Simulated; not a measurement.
Elastic constant C44 (GPa) of 37 elemental solids other than molecular ones, computed with PBE (PAW) and with PBEsol (PAW). The set holds measured phases with no doubt noted on the run or the magnetic state but for the caveats below. 8 more of the class have both values but aren't in it, for one of these reasons: built or high-temperature cells, doubts on the run or the magnetic state, unlike cells, values of zero, layered or molecular crystals. Solids without a value at one level (not run, failed, or a magnetic order lost), or held back for tests, aren't counted.

Every twentieth of the way through the set, in order of the shift (worked out from unrounded values):

```tsv
solid	PBE	PBEsol	shift (%)
hcp Zr	26.6	22.2	-16.6
hcp Hf	53.8	52.4	-2.6
bcc Li	11.6	11.6	0.0
hcp Be	168	170	+1.1
hcp Y	25.4	26.4	+4.2
bcc K	2.77	2.93	+5.8
hcp Re	161	174	+7.9
bcc Ba	10.4	11.3	+8.1
bcc Cs	1.37	1.48	+8.4
hcp Tc	137	149	+8.8
fcc Ir	256	283	+10.7
double-hcp La	14.8	16.5	+11.4
hcp Co	98.3	111	+13.4
fcc Rh	185	211	+14.3
fcc Cu	80.6	95.9	+19.0
fcc Pb	16.6	20.2	+21
fcc Pd	60.7	74.3	+22
fcc Sr	9.95	12.4	+25
bcc Fe	106	134	+26
fcc Ag	42.2	55.8	+32
hcp Cd	8.52	15.9	+87
```

The shift from PBE to PBEsol has a median of +10.7 %, and eight in ten lie between -0.9 % and +28 %; PBEsol is the larger in 32 of 37. Each level is at its own cell, so the shift holds the change of volume too.

The program's runs of these crystals have no spin polarisation, but for bcc Fe, hcp Co, fcc Ni.

Density-functional runs with spin start from parallel moments for bcc Fe, parallel moments for hcp Co, parallel moments for fcc Ni.

Spin–orbit coupling is left out, also for the solids with elements from indium on (fcc Pt, hcp Os, bcc Ba, white tin (β-Sn), double-hcp La, hcp Tl, fcc Ir, hcp Re, bcc Cs, hcp Hf and 3 more); its size isn't shown.

Each level is taken at its own relaxed cell. The program's density-functional and Hartree–Fock values are scalar-relativistic unless marked +SOC, with PAW data made under PBE.
